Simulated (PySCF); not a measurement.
The aim was a calculation of dihydrogen (H₂), singlet, at the geometry of the source list with MP2/cc-pVTZ (PySCF).

The PySCF input:
```python
from pyscf import gto, scf, mp

mol = gto.M(
    atom='''
Hh     0.00000000    0.00000000    0.36858300
H     0.00000000    0.00000000   -0.36858300
''',
    basis='cc-pvtz',
    charge=0,
    spin=0,
    verbose=4,
)

mf = scf.RHF(mol)
mf.kernel()

pt = mp.MP2(mf)
pt.kernel()
print('E(MP2) = %.10f' % pt.e_tot)
```

The log (banner, timings and long lists left out):

```
Traceback (most recent call last):
  File "input.py", line 3, in <module>
  File "site-packages/pyscf/gto/mole.py", line 119, in M
  File "site-packages/pyscf/gto/mole.py", line 2558, in build
  File "site-packages/pyscf/gto/mole.py", line 394, in format_atom
  File "site-packages/pyscf/gto/mole.py", line 394, in <listcomp>
  File "site-packages/pyscf/gto/mole.py", line 373, in str2atm
  File "site-packages/pyscf/data/elements.py", line 1218, in _atom_symbol
RuntimeError: Unsupported atom symbol HH
```

Why isn't this the intended calculation, and what should change?

The element symbol of atom 1 was typed as Hh. The program stops before any SCF cycle: `RuntimeError: Unsupported atom symbol HH`. Mend: type H.
```diff
     atom='''
-Hh     0.00000000    0.00000000    0.36858300
-H     0.00000000    0.00000000   -0.36858300
+H     0.000000    0.000000    0.368583
+H     0.000000    0.000000   -0.368583
 ''',
```
The mended run converges to -1.16465 Eh.
